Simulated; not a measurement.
A geometry relaxed with PBE0-D3(BJ)/def2-TZVP, charge 0, multiplicity 1:

```xyz
3

O      0.0023     0.3893     0.0000
H     -0.7627    -0.1900     0.0000
H      0.7604    -0.1992     0.0000
```

**Question.** Write the SMILES and the bond lengths and angles.

**Answer.** `O`
Bond lengths (Å): O1–H2 0.960, O1–H3 0.960. Bond angles (°): H2–O1–H3 105.0.
